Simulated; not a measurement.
The input, for the program:

```yaml
crystal:
  periodic: [false, false, false]
  atoms:
    - {symbol: Be, position_ang: [0.000000, 0.000000, 0.000000]}
    - {symbol: H, position_ang: [0.000000, 0.000000, 1.222000]}
basis:
  gaussian: {orbitals: aug-cc-pVDZ}
total_charge: 1
hamiltonian: {pseudopotentials: {relativity: scalar}}
correlation: {method: fic_mrcisd_q_relaxed, electrons: all, active_space: {window: {electrons: 4, orbitals: 6}, states: [{multiplicity: 1, weights: [0.5, 1, 1, 1]}, {multiplicity: 3, weights: [1]}]}}
scf: {lower_state_search: light}
```

```sh
$ dft run in.yaml --threads 1 --pin off --events-out ev --progress --plain --max-ram 2393MiB
```

The program prints:

```
502 factors; integrals over basis functions are off by at most 8.4e-8 eV
mean field evaluation 1: about -403.8561 eV, gradient 7.0e0 eV
mean field evaluation 2: about -403.8669 eV, gradient 7.0e0 eV
mean field evaluation 4: about -404.0701 eV, gradient 3.8e-1 eV
mean field evaluation 8: about -404.0714 eV, gradient 1.0e-3 eV
mean field -404.07144158 eV, -14.8493515884 hartree, gradient 8.7e-7 eV, S^2 0.000000; 0 other end points of the search recorded, 0 dependent functions left out
reference -404.07144158 eV, -14.8493515884 hartree; 2, 2 occupied and 30, 30 virtual orbitals, 502 factors
state -404.52206505 eV, -14.8659116957 hartree
state -399.31897865 eV, -14.6747017972 hartree
state -397.13708265 eV, -14.5945185984 hartree
state -397.13708265 eV, -14.5945185983 hartree
contracted CI cycle   1: correlation -0.00000000 eV, -0.0000000000 hartree, residual 6.01e0 eV
contracted CI cycle   2: correlation -0.48706233 eV, -0.0178992105 hartree, residual 1.26e0 eV
contracted CI cycle   3: correlation -0.51134799 eV, -0.0187916921 hartree, residual 6.31e-1 eV
contracted CI cycle   4: correlation -0.51702420 eV, -0.0190002888 hartree, residual 1.70e-1 eV
contracted CI cycle   5: correlation -0.51750849 eV, -0.0190180862 hartree, residual 4.17e-2 eV
contracted CI cycle   6: correlation -0.51753060 eV, -0.0190188989 hartree, residual 9.39e-3 eV
...
state -404.52206505 eV, -14.8659116957 hartree; corrected -405.04515391 eV, -14.8851348568 hartree
...
state -399.31897865 eV, -14.6747017972 hartree; corrected -399.50301578 eV, -14.6814650371 hartree
...
contracted CI cycle   6: correlation -0.18180588 eV, -0.0066812429 hartree, residual 5.33e-3 eV
contracted CI cycle   7: correlation -0.18180622 eV, -0.0066812555 hartree, residual 1.14e-3 eV
contracted CI cycle   8: correlation -0.18180624 eV, -0.0066812561 hartree, residual 2.65e-4 eV
state -397.13708265 eV, -14.5945185984 hartree; corrected -397.31978880 eV, -14.6012329255 hartree
state -397.13708265 eV, -14.5945185983 hartree; corrected -397.31978880 eV, -14.6012329255 hartree
state -400.32771744 eV, -14.7117722642 hartree
contracted CI cycle   1: correlation 0.00000000 eV, 0.0000000000 hartree, residual 3.02e0 eV
contracted CI cycle   2: correlation -0.07732103 eV, -0.0028414955 hartree, residual 4.83e-1 eV
contracted CI cycle   3: correlation -0.08026168 eV, -0.0029495623 hartree, residual 1.15e-1 eV
contracted CI cycle   4: correlation -0.08046993 eV, -0.0029572153 hartree, residual 3.02e-2 eV
contracted CI cycle   5: correlation -0.08048963 eV, -0.0029579393 hartree, residual 1.14e-2 eV
contracted CI cycle   6: correlation -0.08049136 eV, -0.0029580029 hartree, residual 2.86e-3 eV
contracted CI cycle   7: correlation -0.08049151 eV, -0.0029580084 hartree, residual 8.45e-4 eV
state -400.32771744 eV, -14.7117722642 hartree; corrected -400.40835982 eV, -14.7147358169 hartree
Total energy: -399.34967337 eV, -14.6758298074 hartree
Relativity: scalar
```

The total printed last is the weighted mean of the 5 states, 5.695 eV above the lowest of them, and is no single state's energy.

Ran on 1 thread of Intel Xeon, shared host: 1.6 s wall, 0.12 GiB peak host memory.
